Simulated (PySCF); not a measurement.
## Structure revision by computed shifts

A compound C5H6O gives the data below (simulated from a calculation) and was assigned the structure `Cc1ccoc1`.

$^{13}$C{$^{1}$H} NMR (computed): δ 157.1 (C), 145.8 (CH), 117.2 (CH), 113.5 (CH), 16.4 (CH3).

$^{1}$H NMR (500 MHz, computed): δ 7.43 (d, J = 2.4 Hz, 1H), 6.52 (dd, J = 3.9, 2.4 Hz, 1H), 6.28 (dq, J = 3.9, 1.2 Hz, 1H), 2.43 (d, J = 1.2 Hz, 3H).

[PySCF: shieldings: GIAO PBE0/pcSseg-1; coordinates at the GFN2-xTB level; B3LYP/pcJ-1 coupling constants (without the spin–dipole term); isolated molecule; relativity neglected; fast rotation and ring inversion assumed for equivalent nuclei; a single conformation]

Scale: TMS for $^{1}$H and $^{13}$C (reference shieldings calculated alike).

Task: Compare with the shifts computed for the proposed structure, pairing carbons in order of shift.

Result: Structure with atom numbers: `[CH3:1][c:2]1[cH:3][cH:4][o:5][cH:6]1`. Each H is labelled by its parent atom.

```json
{"atom": "C4", "computed for proposal": "148.1", "given list": "157.1", "difference": "-9.0"}
{"atom": "C6", "computed for proposal": "144.0", "given list": "145.8", "difference": "-1.8"}
{"atom": "C2", "computed for proposal": "127.7", "given list": "117.2", "difference": "+10.5"}
{"atom": "C3", "computed for proposal": "118.7", "given list": "113.5", "difference": "+5.2"}
{"atom": "C1", "computed for proposal": "12.2", "given list": "16.4", "difference": "-4.2"}
```

The rms difference is 6.9 ppm and the largest +10.5 ppm at C2 (substituted aromatic carbon). The carbon types in order of shift don't match either: CH, CH, C, CH, CH3 for the proposal against C, CH, CH, CH, CH3 in the data. The proposal doesn't fit.

Task: Which isomer fits?

Result: `Cc1ccco1`.

- Carbon types of the structure: 1 × C, 3 × CH, 1 × CH3, which accounts for all hydrogens.
- δC 157.1: substituted aromatic carbon next to the ring oxygen.
- δC 145.8: aromatic CH next to the ring oxygen.
- δC 117.2, 113.5: aromatic CH.
- δH 7.43: hydrogen on an aromatic CH next to the ring oxygen; the ring current deshields protons in the ring plane.
- The protons at 6.28 and 6.52 share a coupling of 3.9 Hz (vicinal, an ortho-type coupling).

Other isomers checked: OCC=C1C=C1 (rms 27.6 ppm); C=C1C=COC1 (rms 28.7 ppm).

The data come from this structure; uniqueness wasn't tested.

Splittings below 1 Hz are ignored in the labels, and close J values are merged. Unscaled 3J(H,H) at this level run about 10 % above measured values. Shifts are as computed. Against solution values, carbons near 30 ppm lie about +3 ppm off and those near 130 ppm about +5 ppm. Of 1211 compounds with measured shifts, 218 miss one by over three times the rms of a fit or turn the order of signals round; such compounds aren't used in these exercises.

Wall time of the runs with 12 atoms in the input: PBE0/pcSseg-1 NMR shielding (4 runs), 11 to 24 s each; B3LYP/pcJ-1 indirect spin-spin coupling, 24 s. They ran on one thread of Arm Neoverse N1 (where recorded). This isn't a like-for-like benchmark. Some hosts were shared with other jobs.
